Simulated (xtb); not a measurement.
CCl₄, charge -1, doublet, at the geometry of the source list (a state made from the parent by changing its charge; the spin is typed, not shown lowest); GFN2-xTB with ALPB(acetonitrile) in xtb 6.7.1.

xtb was given this input:
```
$ xtb mol.xyz --gfn 2 --chrg -1 --uhf 1 --alpb acetonitrile --json

# file mol.xyz
5

Cl     1.34770000    -1.14200000    -0.09100000
C      0.00000000     0.00000000     0.00000000
Cl     0.62720000     1.65390000    -0.00550000
Cl    -1.06420000    -0.23160000    -1.39380000
Cl    -0.91080000    -0.28030000     1.49020000
```

The log (banner, timings and long lists left out):

```
   ID    Z sym.   atoms
    1   17 Cl     1, 3-5
    2    6 C      2

           -------------------------------------------------
          |                Calculation Setup                |
           -------------------------------------------------

           -------------------------------------------------
          |                 G F N 2 - x T B                 |
           -------------------------------------------------

      * Solvation model:               ALPB
        Solvent                        acetonitrile
        Parameter file                 internal GFN2-xTB/ALPB
        Dielectric constant                3.7500E+01
        Reference state                gsolv [1 M gas/solution]
        Free energy shift                  5.1987E-03 Eh       3.2622E+00 kcal/mol
        Temperature                        2.9815E+02 K
        Density                            7.8600E-01 kg/L
        Solvent mass                       4.1050E+01 g/mol
        Interaction kernel             P16
        Born radius scaling (c1)           1.7214E+00
        Born radii integrator          GBOBC
        Born offset                        0.0000E+00 a0       0.0000E+00 AA
        H-bond correction              true
        Ion screening                  false
        Surface tension                    1.0000E-05 Eh       1.5569E+01 dyn/cm
        Grid points                               230 per atom

          ...................................................
          :                      SETUP                      :
          :.................................................:
          :  # basis functions                  44          :
          :  # atomic orbitals                  40          :
          :  # shells                           14          :
          :  # electrons                        33          :
          :  max. iterations                   250          :
          :  Hamiltonian                  GFN2-xTB          :
          :  restarted?                      false          :
          :  GBSA solvation                   true          :
          :  PC potential                    false          :
          :  electronic temp.          300.0000000     K    :
          :  accuracy                    1.0000000          :
          :  -> integral cutoff          0.2500000E+02      :
          :  -> integral neglect         0.1000000E-07      :
          :  -> SCF convergence          0.1000000E-05 Eh   :
[...]
         :: total energy             -20.573970084143 Eh    ::
[...]
       ...                                ...                  ...
        40                          0.1955316               5.3207
      -------------------------------------------------------------
                  HL-Gap            0.0834754 Eh            2.2715 eV
             Fermi-level           -0.2488031 Eh           -6.7703 eV

     #   Z          covCN         q      C6AA      α(0)
     1  17 Cl       1.357    -0.294   108.601    15.944
     2   6 C        3.554     0.178    18.594     6.297
     3  17 Cl       1.357    -0.294   108.602    15.944
     4  17 Cl       1.357    -0.294   108.602    15.944
     5  17 Cl       1.357    -0.294   108.602    15.944

 Mol. C6AA /au·bohr⁶  :       2115.040948
 Mol. C8AA /au·bohr⁸  :      85502.372142
 Mol. α(0) /au        :         70.071540

Wiberg/Mayer (AO) data.
largest (>0.10) Wiberg bond orders for each atom

 ---------------------------------------------------------------------------
     #   Z sym  total        # sym  WBO       # sym  WBO       # sym  WBO
 ---------------------------------------------------------------------------
     1  17 Cl   1.100 --     2 C    0.897
     2   6 C    3.586 --     1 Cl   0.897     3 Cl   0.897     4 Cl   0.897
                             5 Cl   0.897
     3  17 Cl   1.100 --     2 C    0.897
     4  17 Cl   1.100 --     2 C    0.897
     5  17 Cl   1.100 --     2 C    0.897
 ---------------------------------------------------------------------------

Topologies differ in total number of bonds
Writing topology from bond orders to xtbtopo.mol

molecular dipole:
                 x           y           z       tot (Debye)
 q only:        0.000      -0.000       0.000
   full:        0.000      -0.000       0.000       0.000
molecular quadrupole (traceless):
                xx          xy          yy          xz          yz          zz
 q only:        0.000      -0.000       0.000       0.000       0.000      -0.000
  q+dip:        0.000      -0.000       0.000       0.000       0.000      -0.000
   full:        0.000      -0.000       0.000       0.000       0.000      -0.000

           -------------------------------------------------
          | TOTAL ENERGY              -20.573970084143 Eh   |
          | GRADIENT NORM               0.111350759763 Eh/α |
          | HOMO-LUMO GAP               2.271482223174 eV   |
           -------------------------------------------------

normal termination of xtb
```
